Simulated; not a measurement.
Input:

Input:
```yaml
crystal:
  periodic: [false, false, false]
  atoms:
    - {symbol: Cl, position_ang: [-0.00000000, -0.00000000, -0.47382943]}
    - {symbol: O, position_ang: [0.00000000, 0.00000000, 1.00688754]}
basis:
  gaussian:
    orbitals: def2-TZVPD
hamiltonian:
  xc: {name: CAM-B3LYP}
total_charge: 1
magnetization: {spin_polarized: true, initial_magnetization: 2}
output: {forces: true}
```

Question: What final total energy does it print?

Answer: -534.94321 Eh (CAM-B3LYP/def2-TZVPD). The basis has 86 functions.
